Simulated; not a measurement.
# NO+ (singlet): trial inputs and their diagnosis at distance N1–O2 = 1.287 Å

3 inputs are run for NO+ (singlet) as typed; the log has to tell whether the result can be used and what must change.

Method: the settings change from run to run; program: unnamed code, Gaussian basis.

36 further runs of the same task are left out: 11 for a known fault of the program, 16 that didn't finish, 9 set aside as unsound or not needed. Runs told in other sessions of the task aren't counted.

## 1. The geometry

The geometry derives from a PBE0/def2-TZVP stationary point (not a proven minimum). One bond is set to the value named and the two fragments are kept rigid.

2 atoms, charge 1, spin multiplicity 1.

Atoms are counted from 1 here; the program's logs count them from 0.

Bond lengths: N1–O2 1.287 Å.

## 2. Attempt 1

File in.yaml:

```yaml
crystal:
  periodic: [false, false, false]
  atoms:
    - {symbol: N, position_ang: [0.000000, 0.000000, 0.000000]}
    - {symbol: O, position_ang: [0.000000, 0.000000, 1.287000]}
basis:
  gaussian: {orbitals: 6-31G}
total_charge: 1
hamiltonian: {xc: r2scan}
correlation: {method: sc_nevpt2, electrons: outside_noble_gas, active_space: {window: {electrons: 2, orbitals: 2}}}
scf: {omitted_lower_state_checks: [cluster_reference]}
```

The run is started by

```bash
$ dft run in.yaml --threads 1 --pin off --events-out ev --progress --plain --max-ram 2393MiB
```

Output:

```text
Error: invalid value for `correlation.active_space`: it starts from restricted Hartree–Fock orbitals; set hamiltonian.xc: hf without magnetization.spin_polarized
```

Wall time 0.03 s (1 thread of Arm Neoverse V2, shared host).

**Diagnosis.** The run was refused. An active space is asked on a functional's orbitals. Cure: start from Hartree-Fock.

## 3. Attempt 2

File in.yaml:

```yaml
crystal:
  periodic: [false, false, false]
  atoms:
    - {symbol: N, position_ang: [0.000000, 0.000000, 0.000000]}
    - {symbol: O, position_ang: [0.000000, 0.000000, 1.287000]}
basis:
  gaussian: {orbitals: 6-31G}
total_charge: 1
magnetization: {spin_polarized: false}
correlation: {method: fic_mrcisd_q, electrons: valence}
accuracy: high
output: {forces: true}
```

The command is unchanged.

Output:

```text
Error: this correlation method needs an active space: name one as the reference
```

It took 0.03 s on 1 thread of Arm Neoverse V2, shared host.

What is wrong: The run was refused. This method needs an active space and has none. Fix: add an active_space block.

## 4. Attempt 3

File in.yaml:

```yaml
crystal:
  periodic: [false, false, false]
  atoms:
    - {symbol: N, position_ang: [0.000000, 0.000000, 0.000000]}
    - {symbol: O, position_ang: [0.000000, 0.000000, 1.287000]}
basis:
  gaussian: {orbitals: 6-31G}
total_charge: 1
correlation: {method: sc_nevpt2, electrons: all, active_space: {window: {electrons: 2, orbitals: 2}, places: [1, 2]}}
```

The command is unchanged.

Output:

```text
Error: invalid value for `correlation.active_space`: name one of window, places and ras
```

Run time: 0.03 s. Hardware: 1 thread of Arm Neoverse V2, shared host.

**Diagnosis.** The run was refused. The active space is defined twice. To mend it, keep one definition.

## 5. Summary

```csv
attempt,level,ended,cause,time
1,"NEVPT2(2,2)/6-31G",refused,an active space is asked on a functional's orbitals,0.03 s
2,'fic_mrcisd_q'/6-31G,refused,this method needs an active space and has none,0.03 s
3,"NEVPT2(2,2)/6-31G",refused,the active space is defined twice,0.03 s
```

3 refused.
